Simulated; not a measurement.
System: selenium atom, Se, net charge 0, triplet state.

Parts of the frozen-core correlation energy in cc-pVDZ (unnamed code hartree). Frozen orbitals: 14; correlated occupied orbitals by spin: 4 and 2; virtual: 9 and 11. Open shells are spin-unrestricted. Spin-orbit coupling is left out. No relativistic terms.

```json
[
 {"term": "reference (HF)", "value": "-2399.79713"},
 {"term": "MP2 opposite-spin", "value": "-0.05376"},
 {"term": "MP2 same-spin", "value": "?"},
 {"term": "CCSD correlation", "value": "?"},
 {"term": "(T)", "value": "?"},
 {"term": "CCSDT minus CCSD(T)", "value": "-0.00020"},
 {"term": "CCSDT(Q) minus CCSD(T)", "value": "-0.00028"},
 {"term": "T1 diagnostic", "value": "0.006"},
 {"term": "largest doubles amplitude", "value": "0.052"},
 {"term": "<S^2> of the reference", "value": "2.006"}
]
```

Problem. Complete the blanks.

Solution. 
- MP2 same-spin, value: -0.01764
- CCSD correlation, value: -0.08711
- (T), value: -0.00086
